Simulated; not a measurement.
A set of cells, compared by their volume per atom.

Cell A: In (I4/mmm), 1 atom in the cell, k-point mesh 24×24×24 on the run's own vectors.
```
CELL_PARAMETERS angstrom
      3.30371     0.00000     0.00000
      0.00000     3.30371     0.00000
     -1.65186    -1.65186     2.51928
ATOMIC_POSITIONS crystal
  In 0.00000 0.00000 0.00000
```

Cell B: In (diamond, Fd-3m), 2 atoms in the cell; this is a structure built by hand that this text hasn't matched to a measured one, k-point mesh 16×16×16 on the run's own vectors.
```
In
1.0
    0.00000     3.37125     3.37125
    3.37125     0.00000     3.37125
    3.37125     3.37125     0.00000
In
2
Cartesian
  0.00000   0.00000   0.00000
  1.68562   1.68562   1.68562
```

Plane-wave PAW calculations with the program, its default PAW set. Each column's cells are at rest at that level. The structures are the rest points that the relaxations reached, not proven lowest. The meshes named are those of the closing points.

Values (Å³):

```
cell    PBE  r2SCAN (own geometry)
----  -----  ---------------------
A     27.50                  26.29
B     38.32                  36.17
```

With PBE the value of B exceeds that of A by 10.82 Å³. With r2SCAN (own geometry) the value of B exceeds that of A by 9.88 Å³.
